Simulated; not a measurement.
in.yaml

```yaml
crystal:
  periodic: [false, false, false]
  atoms:
    - {symbol: Zr, position_ang: [0.000000, 0.000000, 0.000000]}
    - {symbol: Ge, position_ang: [0.000000, 0.000000, 2.577000]}
basis:
  gaussian: {orbitals: def2-SVP}
total_charge: 1
magnetization: {spin_polarized: true, initial_magnetization: 3}
hamiltonian: {xc: {name: r2SCAN}}
```

```sh
$ dft run in.yaml --threads 1 --pin off --events-out ev --progress --plain --max-ram 4096MiB --backend cpu
```

Problem. Roughly how long does this take on 1 thread of AMD EPYC 7R13, shared host, and how much host memory?

Solution. 45 s wall and 0.23 GiB.

```
629 factors; their error is unknown
mean field evaluation 1: about -57778.6615 eV, gradient 1.7e1 eV
mean field evaluation 2: about -57775.3716 eV, gradient 2.8e1 eV
mean field evaluation 4: about -57780.6862 eV, gradient 6.5e0 eV
mean field evaluation 8: about -57781.0601 eV, gradient 1.3e-1 eV
mean field evaluation 16: about -57781.0190 eV, gradient 2.7e-3 eV
mean field evaluation 32: about -57781.0190 eV, gradient 1.3e-5 eV
mean field evaluation 64: about -57781.0262 eV, gradient 2.0e-1 eV
mean field evaluation 96: about -57780.9193 eV, gradient 7.2e-2 eV
mean field evaluation 128: about -57780.7740 eV, gradient 2.4e0 eV
mean field evaluation 160: about -57780.7426 eV, gradient 1.2e0 eV
mean field -57781.01903366 eV, -2123.4132841057 hartree, gradient 3.1e-6 eV, S^2 3.943654; 7 other end points of the search recorded, 0 dependent functions left out
reference -57781.01905486 eV, -2123.4132848847 hartree; 23, 20 occupied and 40, 43 virtual orbitals, 629 factors
Total energy: -57781.01905486 eV, -2123.4132848847 hartree
```
